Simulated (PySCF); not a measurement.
# Bonding in `CN(C)c1ccccc1`

Compound: C8H11N.
Numbering: `[CH3:1][N:2]([CH3:3])[c:4]1[cH:5][cH:6][cH:7][cH:8][cH:9]1` (hydrogens: H10, H11, H12 on C1; H13, H14, H15 on C3; H16 on C5; H17 on C6; H18 on C7; H19 on C8; H20 on C9)

Geometry (PBE0-D3(BJ)/def2-SVP, Å), atoms numbered from 1 in this order:
```
atom  x, y, z in Å
C1    -1.9410    0.8398   -1.0819
N2    -1.2005   -0.1704   -0.3767
C3    -1.8532   -1.4068   -0.0429
C4     0.1757   -0.0908   -0.3198
C5     0.8681    1.0434   -0.7986
C6     2.2540    1.1233   -0.7156
C7     3.0055    0.0850   -0.1688
C8     2.3349   -1.0465    0.2918
C9     0.9497   -1.1436    0.2168
H10   -3.0153    0.6424   -0.9756
H11   -1.7052    0.8756   -2.1641
H12   -1.7511    1.8439   -0.6670
H13   -2.9407   -1.2683   -0.0952
H14   -1.6139   -1.7258    0.9853
H15   -1.5811   -2.2387   -0.7226
H16    0.3210    1.8753   -1.2412
H17    2.7536    2.0193   -1.0936
H18    4.0935    0.1532   -0.1090
H19    2.8992   -1.8808    0.7170
H20    0.4674   -2.0500    0.5812
```

Bond orders from the PBE0/pcSseg-1 density (PySCF). Geometry: PBE0-D3(BJ)/def2-SVP; no solvent, vibrations or thermal averaging.

(1) Where do the orders between heavy atoms depart from those drawn in the SMILES?

(2) Give the Mayer order of every bond, beside its length.

## Answers

(1) The largest departure is 0.171, at C9–C4 (drawn aromatic, 1.329) and C4–C5 (drawn aromatic, 1.330), counting aromatic bonds as 1.5. The bonds drawn aromatic range from 1.33 to 1.49.

(2) 
| bond | drawn as | length (Å) | Mayer order |
| --- | --- | --- | --- |
| C1–N2 | single | 1.437 | 0.987 |
| N2–C3 | single | 1.437 | 0.987 |
| N2–C4 | single | 1.380 | 0.970 |
| C4–C5 | aromatic | 1.412 | 1.330 |
| C5–C6 | aromatic | 1.391 | 1.486 |
| C6–C7 | aromatic | 1.394 | 1.419 |
| C7–C8 | aromatic | 1.394 | 1.419 |
| C8–C9 | aromatic | 1.391 | 1.487 |
| C9–C4 | aromatic | 1.413 | 1.329 |
| C1–H10 | single | 1.098 | 0.959 |
| C1–H11 | single | 1.108 | 0.952 |
| C1–H12 | single | 1.103 | 0.952 |
| C3–H13 | single | 1.098 | 0.959 |
| C3–H14 | single | 1.103 | 0.952 |
| C3–H15 | single | 1.108 | 0.952 |
| C5–H16 | single | 1.090 | 0.951 |
| C6–H17 | single | 1.093 | 0.959 |
| C7–H18 | single | 1.092 | 0.966 |
| C8–H19 | single | 1.093 | 0.959 |
| C9–H20 | single | 1.090 | 0.951 |

Bonds between the same two heavy elements. C–N: all 3 within 0.02 of one another (0.970 to 0.987). C–C: lowest C9–C4 and C4–C5 (1.329, 1.413 Å), highest C8–C9 and C5–C6 (1.487, 1.391 Å). Bonds named together lie within 0.004.

Q: Sum the orders of all bonds at each heavy atom with more than one neighbour and set the sums beside the valence in the SMILES.

A: C1 3.850 (drawn 4), N2 2.944 (drawn 3), C3 3.850 (drawn 4), C4 3.629 (drawn 4), C5 3.767 (drawn 4), C6 3.864 (drawn 4), C7 3.804 (drawn 4), C8 3.865 (drawn 4), C9 3.767 (drawn 4). Orders between atoms that aren't bonded are not in these sums.

The Mayer order sums products of elements of PS (density times overlap matrix) between the two atoms' basis functions, so it depends on the basis set.

These values come from a run that also computed NMR shieldings. Time: 32 s wall. Hardware: an Arm Neoverse V2 with one thread (shared host).
